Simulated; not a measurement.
Input file:

```yaml
crystal:
  periodic: [false, false, false]
  atoms:
    - {symbol: C, position_ang: [0.000000, -0.214501, 2.273453]}
    - {symbol: Ge, position_ang: [0.000000, 0.078542, 0.391845]}
    - {symbol: Si, position_ang: [0.000000, -0.160665, -1.922927]}
    - {symbol: H, position_ang: [0.000000, 1.372452, -1.749119]}
basis:
  gaussian: {orbitals: STO-3G}
total_charge: 1
magnetization: {spin_polarized: true, initial_magnetization: 4}
hamiltonian: {pseudopotentials: {relativity: scalar}}
correlation: {method: ccsdt_q_b, electrons: valence}
output: {forces: true}
```

```sh
$ dft run in.yaml --threads 1 --pin off --events-out ev --progress --plain --max-ram 2393MiB
```

Log:

```
482 factors; integrals over basis functions are off by at most 3.5e-8 eV
mean field evaluation 1: about -65091.8480 eV, gradient 1.0e1 eV
mean field evaluation 2: about -65091.8744 eV, gradient 1.0e1 eV
mean field evaluation 4: about -65093.6977 eV, gradient 3.2e0 eV
mean field evaluation 8: about -65094.8101 eV, gradient 9.1e-1 eV
mean field evaluation 16: about -65094.9284 eV, gradient 7.9e-6 eV
mean field evaluation 32: about -65094.1640 eV, gradient 3.5e-6 eV
mean field evaluation 64: about -65094.9279 eV, gradient 7.9e-2 eV
mean field evaluation 96: about -65091.1081 eV, gradient 7.6e-1 eV
mean field evaluation 128: about -65094.1244 eV, gradient 2.8e0 eV
mean field evaluation 160: about -65093.7406 eV, gradient 4.7e-2 eV
mean field evaluation 192: about -65082.1455 eV, gradient 2.7e1 eV
mean field evaluation 224: about -65090.0762 eV, gradient 3.3e0 eV
mean field evaluation 256: about -65090.0979 eV, gradient 4.7e-1 eV
mean field evaluation 288: about -65090.4740 eV, gradient 1.5e-2 eV
mean field evaluation 320: about -65091.2012 eV, gradient 7.4e0 eV
mean field evaluation 352: about -65091.3562 eV, gradient 2.9e0 eV
mean field evaluation 384: about -65091.7888 eV, gradient 7.5e-1 eV
mean field evaluation 416: about -65094.1378 eV, gradient 4.2e-2 eV
mean field -65094.92842963 eV, -2392.1944968616 hartree, gradient 7.9e-6 eV, S^2 6.010788; 14 other end points of the search recorded, 0 dependent functions left out
determinant -65094.92842963 eV, -2392.1944968616 hartree, with singles and doubles -65097.87788116 eV, -2392.3028872060 hartree
determinant -65094.38455096 eV, -2392.1745096892 hartree, with singles and doubles -65097.79255515 eV, -2392.2997515332 hartree
determinant -65094.32700937 eV, -2392.1723950750 hartree, with singles and doubles -65097.87768236 eV, -2392.3028799005 hartree
determinant -65094.16403563 eV, -2392.1664059003 hartree, with singles and doubles -65096.84416670 eV, -2392.2648989004 hartree
determinant -65093.73723314 eV, -2392.1507211980 hartree, with singles and doubles -65096.45651386 eV, -2392.2506529213 hartree
determinant -65091.91080135 eV, -2392.0836010679 hartree, with singles and doubles -65094.92419166 eV, -2392.1943411191 hartree
determinant -65091.76926284 eV, -2392.0783996236 hartree, with singles and doubles -65096.29889470 eV, -2392.2448605240 hartree
determinant -65094.92842963 eV, -2392.1944968616 hartree, with singles and doubles -65097.90666161 eV, -2392.3039448682 hartree
determinant -65094.38455096 eV, -2392.1745096892 hartree, with singles and doubles -65097.86141328 eV, -2392.3022820229 hartree
determinant -65094.32700937 eV, -2392.1723950750 hartree, with singles and doubles -65097.89513693 eV, -2392.3035213440 hartree
15 core orbitals not correlated: weight in the atoms' cores, before any rotation towards them, 1.000 or more for the frozen orbitals, at most 0.000 for the correlated occupied ones
reference -65094.92842963 eV, -2392.1944968616 hartree; 13, 9 occupied and 5, 9 virtual orbitals, 482 factors
Error: the run needs more than the 2.33 GiB of memory given, because the steps of its equations don't fit beside its arrays
refused for memory
```

The run gave no result to rely on (out of memory).

Ran on 1 thread of Arm Neoverse V1, shared host: 41 s wall, 0.83 GiB peak host memory.
